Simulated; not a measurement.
The input, for the program:

```yaml
crystal:
  periodic: [false, false, false]
  atoms:
    - {symbol: C, position_ang: [0.000000, 0.000000, -1.810133]}
    - {symbol: O, position_ang: [0.000000, 0.000000, -0.662433]}
    - {symbol: S, position_ang: [0.000000, 0.000000, 2.472567]}
basis:
  gaussian: {orbitals: cc-pVDZ}
correlation: {active_space: {window: {electrons: 2, orbitals: 4}}}
output: {forces: true}
```

```sh
$ dft run in.yaml --threads 1 --pin off --events-out ev --progress --plain --max-ram 2393MiB
```

Log:

```
456 factors; integrals over basis functions are off by at most 1.4e-3 eV
mean field evaluation 1: about -13880.9244 eV, gradient 2.4e1 eV
mean field evaluation 2: about -13880.9285 eV, gradient 2.4e1 eV
mean field evaluation 4: about -13882.2214 eV, gradient 2.2e0 eV
mean field evaluation 8: about -13882.2389 eV, gradient 4.0e-4 eV
mean field evaluation 16: about -13882.0323 eV, gradient 3.9e-3 eV
mean field evaluation 32: about -13882.2382 eV, gradient 1.0e0 eV
mean field -13882.23894321 eV, -510.1628714434 hartree, gradient 2.2e-6 eV, S^2 0.000000; 7 other end points of the search recorded, 0 dependent functions left out
reference -13882.23894321 eV, -510.1628714434 hartree; 15, 15 occupied and 31, 31 virtual orbitals, 456 factors
state -13883.02862249 eV, -510.1918916216 hartree
the calculation of the forces begins
Total energy: -13883.02862249 eV, -510.1918916216 hartree
Atom 0 at     0.000000     0.000000    -1.810133 Å, force    -0.000000    -0.000000     3.928497 eV/Å
Atom 1 at     0.000000     0.000000    -0.662433 Å, force     0.000000     0.000000    -3.825431 eV/Å
Atom 2 at     0.000000     0.000000     2.472567 Å, force    -0.000000     0.000000    -0.103066 eV/Å
Dipole moment:    -0.000000     0.000000    -0.086694 e Å
```

Forces (eV/Å):
```
C    0.000  0.000  3.928
O    0.000  0.000 -3.825
S    0.000  0.000 -0.103
```

Ran on 1 thread of Arm Neoverse V1, shared host: 7.5 s wall, 0.23 GiB peak host memory.
